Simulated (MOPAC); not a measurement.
**C4H5N ((Z)-2-Butenenitrile): PM6-DH+**

What is the adiabatic ionisation energy of C4H5N ((Z)-2-Butenenitrile) at PM6-DH+? 

Program for the calculation: MOPAC 23.2.5.

6 further runs of the same task are left out: 6 set aside as unsound or not needed.

### 1 The structure to begin with

C4H5N: 10 atoms, total charge 0, spin state singlet. SMILES: `C/C=C\C#N`. All atoms were displaced at random from a relaxed shape. The run starts from this shape.

Bond lengths: C1–C2 1.505 Å, C2–C3 1.304 Å, C3–C4 1.419 Å, C4–N5 1.144 Å, C1–H6 1.103 Å, C1–H7 1.073 Å, C1–H8 1.094 Å, C2–H9 1.084 Å, C3–H10 1.092 Å. Some angles: C1–C2–C3 126.8°, C2–C3–C4 123.2°, C3–C4–N5 179.1°, C1–C2–H9 114.2°, C3–C2–H9 119.1°, C2–C1–H6 110.7°, C2–C1–H7 110.8°, C2–C1–H8 111.0°, C2–C3–H10 119.6°, C4–C3–H10 117.1°.

### 2 A structure relaxation at PM6-DH+

Input file input.mop:

```
bonds cycles=300 charge=0 disp gnorm=0.05 precise pm6-dh+ aux(precision=6) threads=1
optimise of C4H5N

C     -0.868110 1    -0.929465 1     0.330630 1
C      0.516126 1    -0.357728 1     0.474712 1
C      0.990193 1     0.699768 1    -0.124114 1
C      0.235644 1     1.479821 1    -1.038872 1
N     -0.369041 1     2.123521 1    -1.766533 1
H     -1.473004 1    -0.316571 1    -0.359110 1
H     -0.827214 1    -1.944813 1    -0.012651 1
H     -1.387627 1    -0.945172 1     1.293462 1
H      1.149705 1    -0.898630 1     1.169057 1
H      2.020287 1     1.010947 1     0.063746 1
```

The run is started by

```
$ mopac input.mop
```

input.out:

```text
MOPAC v23.2.5
PM6-DH+ CALCULATION RESULTS
[...]
 *  GNORM      - EXIT WHEN GRADIENT NORM DROPS BELOW 0.050
[...]
           Empirical Formula: C4 H5 N  =    10 atoms
      MOLECULAR POINT GROUP   :   Cs
[...]
 CYCLE:     1 TIME:   0.000 TIME LEFT:  2.00D  GRAD.:   294.097 HEAT:  38.61146
[...]
 CYCLE:    30 TIME:   0.000 TIME LEFT:  2.00D  GRAD.:     0.048 HEAT:  34.57272
[...]
     SCF FIELD WAS ACHIEVED
[...]
                              SUM =         34.57272 KCAL/MOL = FINAL HEAT OF FORMATION
          TOTAL ENERGY            =       -736.30881 EV
          ELECTRONIC ENERGY       =      -2496.95252 EV
          CORE-CORE REPULSION     =       1760.64371 EV
          COSMO AREA              =        114.97 SQUARE ANGSTROMS
          COSMO VOLUME            =         99.43 CUBIC ANGSTROMS
          GRADIENT NORM           =          0.04756          =       0.01504 PER ATOM
          IONIZATION POTENTIAL    =         10.618392 EV
          HOMO LUMO ENERGIES (EV) =        -10.618 -0.153
          NO. OF FILLED LEVELS    =         13
          MOLECULAR WEIGHT        =         67.0902         POINT GROUP:  Cs
[...]
                             CARTESIAN COORDINATES
   1    C       -0.861340269    -0.928307969     0.341913425
   2    C        0.511363810    -0.382563055     0.497342632
   3    C        0.991874436     0.703216390    -0.127938874
   4    C        0.237114498     1.494138908    -1.042375449
   5    N       -0.365180336     2.144514036    -1.786768098
   6    H       -1.489597986    -0.351719904    -0.354227956
   7    H       -0.837849306    -1.962959980    -0.034584890
   8    H       -1.392814212    -0.948808510     1.306198308
   9    H        1.151541299    -0.942631388     1.188714304
  10    H        2.018664283     1.054029508     0.032061694
           Empirical Formula: C4 H5 N  =    10 atoms
[...]
              NET ATOMIC CHARGES AND DIPOLE CONTRIBUTIONS
  ATOM NO.   TYPE          CHARGE      No. of ELECS.   s-Pop       p-Pop
    1          C          -0.504564        4.5046     1.08150     3.42306
    2          C           0.026839        3.9732     1.11073     2.86244
    3          C          -0.255497        4.2555     1.08924     3.16626
    4          C           0.110079        3.8899     1.12024     2.76969
    5          N          -0.230568        5.2306     1.81181     3.41876
    6          H           0.178336        0.8217     0.82166
    7          H           0.175272        0.8247     0.82473
    8          H           0.175210        0.8248     0.82479
    9          H           0.140297        0.8597     0.85970
   10          H           0.184596        0.8154     0.81540
 DIPOLE           X         Y         Z       TOTAL
 POINT-CHG.     0.878    -2.700     2.416     3.729
 HYBRID         0.201    -0.289     0.303     0.465
 SUM            1.080    -2.989     2.720     4.183
[...]
 * JOB ENDED NORMALLY *
[...]
```

Wall time 0.1 s (1 thread of Arm Neoverse N1, shared host).

Step by step:

```
step  energy from the first frame kept (eV)  largest force (eV/Å)
   0                                 0.0000                9.2367
   2                                -0.1390                1.7152
   4                                -0.1651                0.8802
   6                                -0.1717                0.3866
   8                                -0.1739                0.2240
  10                                -0.1746                0.0979
  12                                -0.1749                0.0140
  14                                -0.1750                0.0197
  16                                -0.1750                0.0152
  18                                -0.1751                0.0095
  20                                -0.1751                0.0037
  22                                -0.1751                0.0027
  24                                -0.1751                0.0021
  26                                -0.1751                0.0020
  28                                -0.1751                0.0013
  29                                -0.1751                0.0009
```

After the run. Bond lengths: C1–C2 1.485 Å, C2–C3 1.342 Å, C3–C4 1.425 Å, C4–N5 1.158 Å, C1–H6 1.101 Å, C1–H7 1.101 Å, C1–H8 1.101 Å, C2–H9 1.096 Å, C3–H10 1.097 Å. Some angles: C1–C2–C3 125.4°, C2–C3–C4 123.9°, C3–C4–N5 179.3°, C1–C2–H9 114.7°, C3–C2–H9 119.9°, C2–C1–H6 113.7°, C2–C1–H7 111.2°, C2–C1–H8 111.2°, C2–C3–H10 121.7°, C4–C3–H10 114.3°.

### 3 The doublet cation: a geometry optimisation at PM6-DH+

Input file c4h5n.mop:

```
PM6-DH+ UHF CHARGE=1 DOUBLET CYCLES=300 GNORM=0.05 DISP AUX(PRECISION=6) THREADS=1
optimise of C4H5N

C     -0.861340 +1    -0.928308 +1     0.341913 +1
C      0.511364 +1    -0.382563 +1     0.497343 +1
C      0.991874 +1     0.703216 +1    -0.127939 +1
C      0.237114 +1     1.494139 +1    -1.042375 +1
N     -0.365180 +1     2.144514 +1    -1.786768 +1
H     -1.489598 +1    -0.351720 +1    -0.354228 +1
H     -0.837849 +1    -1.962960 +1    -0.034585 +1
H     -1.392814 +1    -0.948809 +1     1.306198 +1
H      1.151541 +1    -0.942631 +1     1.188714 +1
H      2.018664 +1     1.054030 +1     0.032062 +1
```

The run is started by

```
$ mopac c4h5n.mop
```

c4h5n.out (excerpt; [...] marks lines left out):

```text
MOPAC v23.2.5
PM6-DH+ CALCULATION RESULTS
[...]
 *  GNORM      - EXIT WHEN GRADIENT NORM DROPS BELOW 0.050
[...]
           Empirical Formula: C4 H5 N  =    10 atoms
      MOLECULAR POINT GROUP   :   Cs
[...]
 CYCLE:     1 TIME:   0.008 TIME LEFT:  2.00D  GRAD.:   186.054 HEAT:  268.9909
[...]
 CYCLE:    34 TIME:   0.000 TIME LEFT:  2.00D  GRAD.:     0.050 HEAT:  261.9499
[...]
     SCF FIELD WAS ACHIEVED
[...]
                              SUM =        261.94993 KCAL/MOL = FINAL HEAT OF FORMATION
          TOTAL ENERGY            =       -726.44835 EV
          ELECTRONIC ENERGY       =      -2473.80858 EV
          CORE-CORE REPULSION     =       1747.36023 EV
          COSMO AREA              =        115.35 SQUARE ANGSTROMS
          COSMO VOLUME            =         99.90 CUBIC ANGSTROMS
          GRADIENT NORM           =          0.04966          =       0.01570 PER ATOM
          IONIZATION POTENTIAL    =         16.839827 EV
          ALPHA SOMO LUMO (EV)    =        -16.840 -7.341
          BETA  SOMO LUMO (EV)    =        -17.559 -9.045
          NO. OF ALPHA ELECTRONS  =         13
          NO. OF BETA  ELECTRONS  =         12
          MOLECULAR WEIGHT        =         67.0902         POINT GROUP:  Cs
[...]
                             CARTESIAN COORDINATES
[...]
              NET ATOMIC CHARGES AND DIPOLE CONTRIBUTIONS
  ATOM NO.   TYPE          CHARGE      No. of ELECS.   s-Pop       p-Pop
    1          C          -0.614460        4.6145     1.09460     3.51986
    2          C           0.306308        3.6937     1.16974     2.52395
    3          C           0.047283        3.9527     1.15191     2.80080
    4          C          -0.062957        4.0630     1.11136     2.95159
    5          N           0.086714        4.9133     1.80545     3.10784
    6          H           0.242623        0.7574     0.75738
    7          H           0.284485        0.7155     0.71552
    8          H           0.285173        0.7148     0.71483
    9          H           0.192099        0.8079     0.80790
   10          H           0.232732        0.7673     0.76727
 DIPOLE           X         Y         Z       TOTAL
 POINT-CHG.     1.310    -4.274     3.796     5.865
 HYBRID         0.262    -0.355     0.380     0.582
 SUM            1.572    -4.629     4.176     6.429
[...]
 * JOB ENDED NORMALLY *
[...]
```

Wall time 0.14 s (1 thread of Arm Neoverse N1, shared host).

Steps, from the record of the run:

```
step  energy from the first frame kept (eV)  largest force (eV/Å)
   0                                 0.0000                5.7093
   2                                -0.1881                4.1662
   4                                -0.2688                1.1784
   6                                -0.2971                0.3828
   8                                -0.3024                0.3255
  10                                -0.3046                0.0959
  12                                -0.3049                0.0264
  14                                -0.3051                0.0198
  16                                -0.3052                0.0140
  18                                -0.3052                0.0076
  20                                -0.3053                0.0124
  22                                -0.3053                0.0055
  24                                -0.3053                0.0041
  26                                -0.3053                0.0026
  28                                -0.3053                0.0025
  30                                -0.3053                0.0016
  32                                -0.3053                0.0016
  33                                -0.3053                0.0015
```

After the run. Bond lengths: C1–C2 1.427 Å, C2–C3 1.432 Å, C3–C4 1.407 Å, C4–N5 1.163 Å, C1–H6 1.111 Å, C1–H7 1.131 Å, C1–H8 1.131 Å, C2–H9 1.113 Å, C3–H10 1.113 Å. Some angles: C1–C2–C3 124.3°, C2–C3–C4 122.9°, C3–C4–N5 178.7°, C1–C2–H9 118.4°, C3–C2–H9 117.3°, C2–C1–H6 117.9°, C2–C1–H7 113.4°, C2–C1–H8 113.4°, C2–C3–H10 120.4°, C4–C3–H10 116.7°.

### 4 Summary of results

Level: PM6-DH+.

| quantity | value |
| --- | --- |
| run 1, PM6-DH+: total energy at the end | -27.05885 Eh |
| run 1, PM6-DH+: dipole moment | 4.18 D |
| run 1, PM6-DH+: HOMO energy | -10.62 eV |
| run 1, PM6-DH+: LUMO energy | -0.15 eV |
| run 1, PM6-DH+: HOMO–LUMO gap | 10.46 eV |
| run 1, PM6-DH+: dispersion energy | -2.26 kJ/mol |
| run 1, PM6-DH+: heat of formation | 34.6 kcal/mol |
| doublet cation: total energy at the end | -26.69648 Eh |
| doublet cation: HOMO energy (over α and β) | -16.84 eV |
| doublet cation: LUMO energy (over α and β) | -9.04 eV |
| doublet cation: dispersion energy | -2.30 kJ/mol |
| doublet cation: heat of formation | 261.9 kcal/mol |
| doublet cation: ⟨S²⟩ | 0.772 |
| adiabatic ionisation energy (to the doublet cation, no zero-point term) | 9.860 eV |

What this shows: The adiabatic ionisation energy (to the doublet cation, no zero-point term) is 9.86 eV (951 kJ/mol). The optimisation (run 1, PM6-DH+) took 29 steps and changed the energy by -0.175 eV. The optimisation (doublet cation) took 33 steps and changed the energy by -0.305 eV.
